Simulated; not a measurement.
A nudged elastic band was laid between two geometries of AlH₈NSi (11 atoms, charge 0, multiplicity 1).

Method: RKS B3LYP-D4/6-31G*.

```
movable images  : 9
climbing image  : yes
spring          : 5.0 eV/Å²
optimiser       : quadratic models (default)
start path      : through a guess of the saddle point
force threshold : 0.03 eV/Å
iteration limit : 60
end points      : relaxed
```

Initial state:

```xyz
11
Properties=species:S:1:pos:R:3
Al 0.109 -0.253 0.016
H -0.160 1.023 0.948
H 1.642 -0.601 -0.316
H -0.983 -0.612 -1.103
N -0.273 -1.780 1.403
H -0.819 -2.492 0.915
Si 1.248 -2.457 2.116
H 1.897 -3.244 1.049
H 2.060 -1.317 2.583
H 0.893 -3.338 3.260
H -0.890 -1.378 2.112
```

Final state:

```xyz
11
Properties=species:S:1:pos:R:3
Al 0.447 -0.805 -0.538
H -1.464 0.449 2.776
H 1.842 -0.063 -0.600
H -0.761 -0.549 -1.532
N 0.203 -2.036 0.748
H -0.706 -2.496 0.756
Si 1.313 -2.596 1.971
H 1.653 -4.041 1.815
H 2.557 -1.794 1.841
H 0.763 -2.426 3.348
H -1.123 -0.093 2.399
```

(1) Which bonds break or form, and what moves?

(2) Give the energies along the band, and the barrier.

(3) What is the geometry of the highest image?

(4) What are the harmonic wavenumbers there?

The band took 21 iterations and of the order of 10 core-minutes.

Results:

(1) Bonds broken: Al1–H2, N5–H11. Bonds formed: H2–H11. AlH8NSi becomes AlH6NSi + H2.

(2) The forces met the threshold. The highest image is number 5 of 0 to 10, 29.4 kcal/mol above the first end and 23.9 kcal/mol above the last; the last end lies 5.5 kcal/mol above the first. A vibrational analysis at the climbing image gives one clearly imaginary mode, 1393i cm⁻¹: a first-order saddle point. The orbitals stay closed-shell, which can raise the energy where a bond breaks towards radicals; this wasn't checked here.

| image | path coordinate (Å) | energy (kcal/mol) | Al1–H2 (Å) | N5–H11 (Å) | H2–H11 (Å) |
| --- | --- | --- | --- | --- | --- |
| 0 | 0.00 | 0.0 | 1.60 | 1.02 | 2.77 |
| 1 | 0.41 | 0.2 | 1.60 | 1.02 | 2.64 |
| 2 | 0.82 | 1.5 | 1.61 | 1.02 | 2.37 |
| 3 | 1.23 | 5.0 | 1.62 | 1.02 | 1.97 |
| 4 | 1.64 | 14.5 | 1.68 | 1.08 | 1.49 |
| 5 | 2.05 | 29.4 | 1.81 | 1.39 | 1.02 |
| 6 | 2.90 | 10.2 | 2.38 | 2.24 | 0.75 |
| 7 | 3.74 | 6.3 | 2.92 | 2.88 | 0.74 |
| 8 | 4.59 | 5.7 | 3.23 | 3.24 | 0.74 |
| 9 | 5.43 | 5.6 | 3.64 | 3.03 | 0.74 |
| 10 | 6.28 | 5.5 | 4.03 | 2.87 | 0.74 |

(3) 
```xyz
11
Properties=species:S:1:pos:R:3:forces:R:3
Al 0.078 -0.548 -0.174 0.00 0.00 0.00
H -0.498 0.442 1.228 -0.01 0.00 0.00
H 1.568 -0.119 -0.491 0.00 0.00 0.00
H -1.111 -0.638 -1.217 0.00 0.00 0.00
N -0.080 -1.834 1.280 -0.01 0.00 0.00
H -0.932 -2.394 1.247 0.00 0.00 0.00
Si 1.241 -2.565 2.183 0.00 0.00 0.00
H 1.982 -3.583 1.389 0.00 0.00 0.00
H 2.175 -1.473 2.554 0.00 0.00 0.00
H 0.718 -3.221 3.412 0.00 0.00 0.00
H -0.416 -0.517 1.571 0.01 0.00 0.00
```

(4) 1393i, 100, 149, 176, 415, 506, 556, 680, 705, 725, 739, 756, 822, 943, 947, 972, 994, 1114, 1463, 1657, 1785, 1945, 1960, 2236, 2245, 2271, 3523 cm⁻¹.

The run took 10 min on 1 thread of Arm Neoverse V1 (shared host), peak memory 0.14 GiB.
